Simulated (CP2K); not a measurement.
# A workflow on BSiH5 (boranylsilane)

Aim: a geometry optimisation (PM6), then molecular dynamics (PM6) of BSiH5 (boranylsilane). 

The calculation is run with CP2K 2026.2.

4 further runs of the same task are left out: 2 that didn't finish, 2 set aside as unsound or not needed.

### Step 1. Starting point

BSiH5: 7 atoms, total charge 0, spin state singlet. As SMILES, `B[SiH3]`. The shape is that of a PBE0-D4/def2-TZVP optimisation. The run starts from this shape.

Bond lengths: B1–Si2 2.009 Å, B1–H3 1.197 Å, B1–H4 1.194 Å, Si2–H5 1.493 Å, Si2–H6 1.493 Å, Si2–H7 1.487 Å. Angles: B1–Si2–H5 108.8°, B1–Si2–H6 108.8°, B1–Si2–H7 115.1°, Si2–B1–H3 119.0°, Si2–B1–H4 123.6°, H5–Si2–H6 107.3°, H5–Si2–H7 108.2°, H6–Si2–H7 108.3°, H3–B1–H4 117.4°.

### Step 2. A structure relaxation at PM6 (run 1)

File molecule.pdb:

```
HETATM    1 B    MOL A   1      -0.043  -1.189   0.204  1.00  0.00           B
HETATM    2 Si   MOL A   1       0.089   0.785  -0.148  1.00  0.00          SI
HETATM    3 H    MOL A   1      -1.126  -1.691   0.290  1.00  0.00           H
HETATM    4 H    MOL A   1       0.906  -1.902   0.335  1.00  0.00           H
HETATM    5 H    MOL A   1      -0.616   1.093  -1.427  1.00  0.00           H
HETATM    6 H    MOL A   1      -0.624   1.517   0.940  1.00  0.00           H
HETATM    7 H    MOL A   1       1.474   1.319  -0.240  1.00  0.00           H
END
```

File gas.inp:

```
&FORCE_EVAL
  METHOD QS
  &DFT
    # Quickstep
    &QS
      METHOD PM6
      EPS_DEFAULT 1.0E-10
      &SE
        &COULOMB
          CUTOFF [angstrom] 50
          RC_RANGE [angstrom] 0
        &END COULOMB
        &EXCHANGE
          CUTOFF [angstrom] 50
          RC_RANGE [angstrom] 0
        &END EXCHANGE
      &END SE
    &END QS
    # cluster boundary conditions
    &POISSON
      PERIODIC NONE
      POISSON_SOLVER ANALYTIC
    &END POISSON
    &SCF
      SCF_GUESS ATOMIC
      EPS_SCF 1.0E-06
      MAX_SCF 150
      &DIAGONALIZATION
        ALGORITHM STANDARD
      &END DIAGONALIZATION
      &MIXING
        METHOD DIRECT_P_MIXING
        ALPHA 0.4
      &END MIXING
    &END SCF
    # extra output
    &PRINT
      &MOMENTS
        PERIODIC F
        REFERENCE COM
        MAX_MOMENT 1
      &END MOMENTS
      &MULLIKEN OFF
      &END MULLIKEN
      &HIRSHFELD OFF
      &END HIRSHFELD
    &END PRINT
  &END DFT
  # structure
  &SUBSYS
    &CELL
      ABC 14.6 15.4 14.4
      PERIODIC NONE
    &END CELL
    &TOPOLOGY
      COORD_FILE_NAME molecule.pdb
      COORD_FILE_FORMAT PDB
      CONN_FILE_FORMAT OFF
      &CENTER_COORDINATES
      &END CENTER_COORDINATES
    &END TOPOLOGY
  &END SUBSYS
&END FORCE_EVAL

# ionic moves
&MOTION
  &GEO_OPT
    OPTIMIZER LBFGS
    MAX_ITER 100
    MAX_FORCE 4.5E-04
    RMS_FORCE 3.0E-04
  &END GEO_OPT
  &PRINT
    &TRAJECTORY
      &EACH
        GEO_OPT 1
      &END EACH
    &END TRAJECTORY
    &FORCES ON
      &EACH
        GEO_OPT 1
      &END EACH
    &END FORCES
    &RESTART OFF
    &END RESTART
    &RESTART_HISTORY OFF
    &END RESTART_HISTORY
  &END PRINT
&END MOTION

&GLOBAL
  PROJECT_NAME gas
  RUN_TYPE GEO_OPT
  PRINT_LEVEL LOW
&END GLOBAL
```

Command:

```bash
OMP_NUM_THREADS=1 cp2k.psmp gas.inp > gas.out
```

Standard output:

```text
CP2K| version string:                                       CP2K version 2026.2
[...]
 GLOBAL| Method name                                                        CP2K
[...]
 GLOBAL| Run type                                                        GEO_OPT
[...]
                             - Atoms:                                          7
[...]
                             - Spherical basis functions:                     18
[...]
 Number of electrons:                                                         12
[...]
     1 P_Mix/Diag. 0.40E+00    0.0     0.76770112        -4.2131654239 -4.21E+00
[...]
  *** SCF run converged in    16 steps ***
[...]
 ENERGY| Total FORCE_EVAL ( QS ) energy [hartree]             -7.098432517474658
[...]
 OPT| Step number                                                              1
[...]
 OPT| Total energy [hartree]                                       -7.0989845108
[...]
 OPT| Step number                                                              5
[...]
 OPT| Total energy [hartree]                                       -7.0992079413
[...]
 OPT| Step number                                                              6
[...]
 OPT| Total energy [hartree]                                       -7.0992105415
[...]
 ***                    GEOMETRY OPTIMIZATION COMPLETED                      ***
[...]
     9 DIIS/Diag.  0.90E-07    0.0     0.00000055        -7.0992105415 -1.57E-11
  *** SCF run converged in     9 steps ***
  Core-core repulsion energy [eV]:                            312.58905181240908
  Core Hamiltonian energy [eV]:                              -262.59360807083533
  Two-electron integral energy [eV]:                         -486.34957373151752
  Electronic energy [eV]:                                    -505.76839493659406
  Total energy [eV]:                                         -193.17934312418504
  Atomic reference energy [eV]:                               196.08126676552891
  Heat of formation [kcal/mol]:                                66.91995423778394
[...]
 SE_DIPOLE| Moment [Debye]         -0.00137542       0.03755363      -0.00705683
 SE_DIPOLE| Derivative [a.u.]       0.00000000       0.00000000       0.00000000
 ENERGY| Total FORCE_EVAL ( QS ) energy [hartree]             -7.099210541533724
[...]
```

It took 0.67 s on 1 thread of Arm Neoverse N1, shared host; peak memory 0.14 GiB.

Step by step:

| step | energy from the first frame kept (eV) | largest force (eV/Å) |
| --- | --- | --- |
| 1 | 0.0000 | 0.1666 |
| 2 | -0.0024 | 0.1241 |
| 3 | -0.0055 | 0.0613 |
| 4 | -0.0059 | 0.0686 |
| 5 | -0.0061 | 0.0458 |
| 6 | -0.0062 | 0.0165 |
| 7 | -0.0062 | 0.0165 |

After the run. Bond lengths: B1–Si2 2.054 Å, B1–H3 1.185 Å, B1–H4 1.185 Å, Si2–H5 1.493 Å, Si2–H6 1.493 Å, Si2–H7 1.491 Å. Angles: B1–Si2–H5 107.5°, B1–Si2–H6 107.5°, B1–Si2–H7 113.5°, Si2–B1–H3 119.3°, Si2–B1–H4 123.9°, H5–Si2–H6 110.1°, H5–Si2–H7 109.1°, H6–Si2–H7 109.1°, H3–B1–H4 116.7°.

### Step 3. A short trajectory at PM6 (NVE dynamics) (run 2)

File molecule.xyz:

```xyz
7

B      7.079502     6.692887     7.649609
Si     7.206845     8.711428     7.289082
H      6.012050     6.184800     7.736537
H      8.019490     5.983806     7.779614
H      6.511748     8.981694     5.995559
H      6.504170     9.412900     8.404257
H      8.608195     9.211985     7.203842
```

File job.py:

```python
import numpy as np
from ase.io import read
from ase.calculators.cp2k import CP2K
from ase import units
from ase.md.verlet import VelocityVerlet
from ase.md.velocitydistribution import MaxwellBoltzmannDistribution, Stationary, ZeroRotation

atoms = read("molecule.xyz")
atoms.set_cell([14.6, 15.4, 14.4])
atoms.center()
template = """
&FORCE_EVAL
  METHOD QUICKSTEP
  &DFT
    &QS
      METHOD PM6
      EPS_DEFAULT 1.0E-10
      &SE
        &COULOMB
          CUTOFF [angstrom] 50
          RC_RANGE [angstrom] 0
        &END COULOMB
        &EXCHANGE
          CUTOFF [angstrom] 50
          RC_RANGE [angstrom] 0
        &END EXCHANGE
      &END SE
    &END QS
    ! no periodic images
    &POISSON
      PERIODIC NONE
      POISSON_SOLVER ANALYTIC
    &END POISSON
    ! self-consistent field
    &SCF
      SCF_GUESS ATOMIC
      EPS_SCF 1.0E-06
      MAX_SCF 150
      &DIAGONALIZATION
        ALGORITHM STANDARD
      &END DIAGONALIZATION
      &MIXING
        METHOD DIRECT_P_MIXING
        ALPHA 0.4
      &END MIXING
    &END SCF
    ! extra output
    &PRINT
      &MOMENTS
        PERIODIC F
        REFERENCE COM
        MAX_MOMENT 1
      &END MOMENTS
      &MULLIKEN OFF
      &END MULLIKEN
      &HIRSHFELD OFF
      &END HIRSHFELD
    &END PRINT
  &END DFT
  ! structure
  &SUBSYS
  &END SUBSYS
&END FORCE_EVAL
"""
calc = CP2K(command="cp2k.psmp -s", label="gas", inp=template, basis_set=None, basis_set_file=None, potential_file=None, pseudo_potential=None, xc=None, cutoff=None, max_scf=None, charge=None, uks=False,
            force_eval_method=None, print_level="LOW", poisson_solver=None, stress_tensor=False)
atoms.calc = calc
MaxwellBoltzmannDistribution(atoms, temperature_K=800, rng=np.random.default_rng(4137))
Stationary(atoms)
ZeroRotation(atoms)
dyn = VelocityVerlet(atoms, timestep=1 * units.fs, trajectory="md.traj")
def report():
    print(f"{dyn.nsteps:4d} {atoms.get_potential_energy():16.6f} {atoms.get_kinetic_energy():10.6f} {atoms.get_temperature():8.1f}")
dyn.attach(report)
print("step   Epot/eV   Ekin/eV   T/K")
dyn.run(80)
```

Command:

```bash
OMP_NUM_THREADS=1 python job.py
```

Standard output:

```text
job.py:68: DeprecationWarning: Use thermalize_momenta
  MaxwellBoltzmannDistribution(atoms, temperature_K=800, rng=np.random.default_rng(4137))
step   Epot/eV   Ekin/eV   T/K
   0      -193.179343   0.714706    789.9
   1      -193.117503   0.655625    724.6
   2      -192.972966   0.516569    570.9
   3      -192.827798   0.375596    415.1
   4      -192.746943   0.295799    326.9
   5      -192.748729   0.296393    327.6
   6      -192.815108   0.360454    398.4
   7      -192.908723   0.450877    498.3
   8      -192.979893   0.518729    573.3
   9      -192.980003   0.517451    571.9
  10      -192.891243   0.430927    476.3
  11      -192.750081   0.294866    325.9
  12      -192.635111   0.184693    204.1
  13      -192.618937   0.169431    187.3
  14      -192.714527   0.260903    288.3
  15      -192.858651   0.398625    440.6
  16      -192.953456   0.489546    541.0
  17      -192.937998   0.475371    525.4
  18      -192.828363   0.370555    409.5
  19      -192.695741   0.242757    268.3
  20      -192.614195   0.163637    180.9
  21      -192.621990   0.170813    188.8
  22      -192.709567   0.255286    282.1
  23      -192.828400   0.369983    408.9
  24      -192.914992   0.453419    501.1
  25      -192.922581   0.460457    508.9
  26      -192.845338   0.385573    426.1
  27      -192.722332   0.266887    295.0
  28      -192.621653   0.170323    188.2
  29      -192.605828   0.155452    171.8
  30      -192.688593   0.234964    259.7
  31      -192.820427   0.361699    399.7
  32      -192.923000   0.460864    509.3
  33      -192.941992   0.479995    530.5
  34      -192.876272   0.417343    461.2
  35      -192.770896   0.316176    349.4
  36      -192.690464   0.239163    264.3
  37      -192.687561   0.236994    261.9
  38      -192.773150   0.320009    353.7
  39      -192.907686   0.450145    497.5
  40      -193.023819   0.562373    621.5
  41      -193.062938   0.600086    663.2
  42      -193.006421   0.545756    603.2
  43      -192.890420   0.434594    480.3
  44      -192.789620   0.338158    373.7
  45      -192.769712   0.318879    352.4
  46      -192.839831   0.385544    426.1
  47      -192.948088   0.489234    540.7
  48      -193.024520   0.563040    622.3
  49      -193.026733   0.565416    624.9
  50      -192.954707   0.495671    547.8
  51      -192.842065   0.386311    426.9
  52      -192.739180   0.286415    316.5
  53      -192.692738   0.241457    266.9
  54      -192.726053   0.273984    302.8
  55      -192.826416   0.371181    410.2
  56      -192.944286   0.484515    535.5
  57      -193.010839   0.547676    605.3
  58      -192.976990   0.514397    568.5
  59      -192.853912   0.396076    437.7
  60      -192.714479   0.262145    289.7
  61      -192.641845   0.191542    211.7
  62      -192.667165   0.214270    236.8
  63      -192.751969   0.294355    325.3
  64      -192.824412   0.363455    401.7
  65      -192.831939   0.370924    409.9
  66      -192.770695   0.312273    345.1
  67      -192.677189   0.221881    245.2
  68      -192.597801   0.144581    159.8
  69      -192.565313   0.112980    124.9
  70      -192.594305   0.141888    156.8
  71      -192.682774   0.228841    252.9
  72      -192.805827   0.348521    385.2
  73      -192.912074   0.451022    498.5
  74      -192.947150   0.484964    536.0
  75      -192.896817   0.437514    483.5
  76      -192.806755   0.352462    389.5
  77      -192.753915   0.302958    334.8
  78      -192.789334   0.337353    372.8
  79      -192.898187   0.441621    488.1
  80      -193.011458   0.550315    608.2
```

gas.out (excerpt; [...] marks lines left out):

```text
CP2K| version string:                                       CP2K version 2026.2
[...]
 GLOBAL| Method name                                                        CP2K
[...]
 GLOBAL| Run type                                                   ENERGY_FORCE
[...]
 *** WARNING in qs_kind_types.F:2264 :: Information provided in the input ***
 *** file regarding BASIS for KIND <B> will be ignored!                   ***
 *** WARNING in qs_kind_types.F:2264 :: Information provided in the input ***
 *** file regarding BASIS for KIND <Si> will be ignored!                  ***
 *** WARNING in qs_kind_types.F:2264 :: Information provided in the input ***
 *** file regarding BASIS for KIND <H> will be ignored!                   ***
[...]
  *** SCF run converged in     9 steps ***
[...]
     9 DIIS/Diag.  0.16E-06    0.0     0.00000084        -7.0918849083 -3.05E-12
  *** SCF run converged in     9 steps ***
  Core-core repulsion energy [eV]:                            316.14862502870909
  Core Hamiltonian energy [eV]:                              -262.89418584748455
  Two-electron integral energy [eV]:                         -492.46888337234208
  Electronic energy [eV]:                                    -509.12862753365550
  Total energy [eV]:                                         -192.98000250494644
  Atomic reference energy [eV]:                               196.08126676552891
  Heat of formation [kcal/mol]:                                71.51685848678804
[...]
 SE_DIPOLE| Moment [Debye]         -0.11028544      -0.08429511      -0.07588491
 SE_DIPOLE| Derivative [a.u.]       0.00000000       0.00000000       0.00000000
 ENERGY| Total FORCE_EVAL ( QS ) energy [hartree]             -7.091884908251837
[...]
 Number of electrons:                                                         12
[...]
     6 DIIS/Diag.  0.57E-04
```

It took 3.6 s on 1 thread of Arm Neoverse N1, shared host; peak memory 0.14 GiB.

The path in brief:

| step | potential energy change (eV) | largest force (eV/Å) | temperature (K) |
| --- | --- | --- | --- |
| 0 | 0.0000 | 0.0165 | 790 |
| 4 | 0.4324 | 2.8764 | 327 |
| 8 | 0.1994 | 2.2202 | 573 |
| 12 | 0.5442 | 2.6524 | 204 |
| 16 | 0.2259 | 0.8381 | 541 |
| 20 | 0.5651 | 2.6361 | 181 |
| 24 | 0.2644 | 0.9004 | 501 |
| 28 | 0.5577 | 3.1114 | 188 |
| 32 | 0.2563 | 1.2370 | 509 |
| 36 | 0.4889 | 2.4952 | 264 |
| 40 | 0.1555 | 0.9384 | 622 |
| 44 | 0.3897 | 2.5796 | 374 |
| 48 | 0.1548 | 1.8008 | 622 |
| 52 | 0.4402 | 2.3207 | 317 |
| 56 | 0.2351 | 1.0887 | 535 |
| 60 | 0.4649 | 2.7213 | 290 |
| 64 | 0.3549 | 1.7143 | 402 |
| 68 | 0.5815 | 2.4698 | 160 |
| 72 | 0.3735 | 1.9651 | 385 |
| 76 | 0.3726 | 2.2248 | 390 |
| 80 | 0.1679 | 1.2078 | 608 |

### Step 4. Results

```
                                      quantity          value
           run 1, PM6: total energy at the end    -7.09921 Eh
                     run 1, PM6: dipole moment         0.04 D
                 run 1, PM6: heat of formation  66.9 kcal/mol
run 2, PM6: potential energy of the last frame    -7.09304 Eh
```

What this shows: The optimisation (run 1, PM6) took 6 steps. The run spans only 80 fs, so it is not equilibrated: the temperature averages 414 K over its second half, against 790 K at the start, as kinetic energy flows into the vibrations of a start near a minimum.
